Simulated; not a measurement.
System: spinel ZnGa₂O₄. Method: PBE-D3(BJ) (PAW).

Run with plane-wave cutoff 500 eV, 6×6×6 k mesh, gaussian smearing 0.02 eV, scalar-relativistic PAW data made under PBE.

Cell (relaxed at this level):

```cif
data_Ga16O32Zn8
_chemical_formula_sum 'Zn8 Ga16 O32'
_space_group_name_H-M_alt 'Fd-3m :1'
_space_group_IT_number 227
_space_group_name_Hall 'F 4d 2 3 -1d'
_cell_length_a 8.39603
_cell_length_b 8.39603
_cell_length_c 8.39603
_cell_angle_alpha 90.000
_cell_angle_beta 90.000
_cell_angle_gamma 90.000
loop_
_atom_site_label
_atom_site_type_symbol
_atom_site_symmetry_multiplicity
_atom_site_Wyckoff_symbol
_atom_site_fract_x
_atom_site_fract_y
_atom_site_fract_z
_atom_site_occupancy
Zn1 Zn 8 b 0.50000 0.50000 0.50000 1
Ga1 Ga 16 c 0.12500 0.12500 0.12500 1
O1 O 32 e 0.36361 0.36361 0.36361 1
```
(The calculation used a cell of 14 atoms; values per cell refer to that cell.)

Q: Predict the band gap.

A: 
- band gap: 2.47 eV (on the SCF k mesh)

Spin–orbit coupling is not included.

The computed numbers hold no vibrational or temperature effects.

Computing time: very roughly 110 core-seconds.
